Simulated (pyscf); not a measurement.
A first-order saddle from PySCF, ωB97X-D3(BJ)/def2-SVP:

```xyz
20

N     -0.5389    -2.1947     0.0491
Si     0.0741    -0.5721    -0.2143
Si     1.2036     0.2345     1.6643
Si    -1.6571     0.9374    -0.6217
Si     1.5173    -0.5328    -2.0464
H     -0.6160     0.2758     3.8740
H      0.1644    -2.9286     0.0940
H      0.2070     0.2596     2.8687
H      1.7074     1.6256     1.4515
H      2.3528    -0.6417     2.0488
H     -2.4808     0.5305    -1.7971
H     -2.5392     1.1039     0.5702
H     -1.0032     2.2485    -0.9175
H      2.5966    -1.5522    -1.8697
H      0.7836    -0.8339    -3.3118
H      2.1489     0.8160    -2.1591
Si    -2.1391    -2.6245     0.5836
H     -3.0896    -1.6420    -0.0113
H     -2.4670    -4.0025     0.1161
H     -2.3129    -2.5869     2.0682
```
Charge 0, spin multiplicity 2.

Surface: doublet, charge 0. Lowest wavenumbers (cm⁻¹): 849i, 27, 44, 64, 73.

### Question
What reaction is this the transition state of?

### Answer
•H₂Si–Si(SiH₃)(SiH₃)–NH–SiH₃ (SMILES [SiH2][Si]([SiH3])([SiH3])N[SiH3]) + H₂ (SMILES [H][H]) <-> H₃Si–NH–Si(SiH₃)(SiH₃)–SiH₃ (SMILES [SiH3]N[Si]([SiH3])([SiH3])[SiH3]) + H• (SMILES [H]), a hydrogen abstraction read from left to right: H–H broken and H–Si formed. At ωB97M-D3(BJ)/def2-TZVP it lies +19.5 kcal/mol from the left side and +3.2 kcal/mol from the right (each side as separated species at their lowest structures found; that of H₃Si–NH–Si(SiH₃)(SiH₃)–SiH₃ keeps one soft imaginary mode, 29i cm⁻¹, so it isn't a strict minimum). This is the saddle that the search found; another between the same sides may lie lower. The angle at the transferred H is 180°.
